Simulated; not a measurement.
Input for the program: R-PBE0/def2-TZVPPD on CHN (SMILES C#N) with ghost functions, monomers drawn apart or pushed together. Files ending in .json are basis or fitting sets from the Basis Set Exchange.

Input:
```yaml
crystal:
  periodic: [false, false, false]
  atoms:
    - {symbol: C, position_ang: [-0.16635423, -0.10804611, 2.95722227]}
    - {symbol: N, position_ang: [-0.11028754, -0.15889579, 4.10240351]}
    - {symbol: H, position_ang: [-0.21980917, -0.05970222, 1.87326139]}
basis:
  gaussian:
    orbitals: def2-TZVPPD.json
    ghost_atoms:
      - {symbol: N, position_ang: [-0.31427800, 0.02623652, 0.01268526]}
      - {symbol: H, position_ang: [-1.18799914, 0.43655034, -0.29924487]}
      - {symbol: H, position_ang: [0.43631362, 0.58911489, -0.37307976]}
      - {symbol: H, position_ang: [-0.24708554, -0.89372789, -0.40943434]}
hamiltonian:
  xc: {name: PBE0}
scf: {lower_state_search: off}
```

The head of its log:

```
WARN dft: RAYON_NUM_THREADS=1 ignored (pool sized by the plan → 1); use --threads N
Functional definition: PBE0
these checks for a lower state are left out or cut short: stability, starts, cluster_reference, orbital_swaps, neighbouring_geometries, increment
integrals: 0.05 GiB planned
745 factors; their error is unknown
mean field: 0.59 GiB planned
mean field evaluation 1: about -2536.7446 eV, gradient 4.0e1 eV
mean field evaluation 2: about -2530.7572 eV, gradient 6.4e1 eV
```

Problem. Give the final energy of this run.

Solution. -93.3458 hartree.
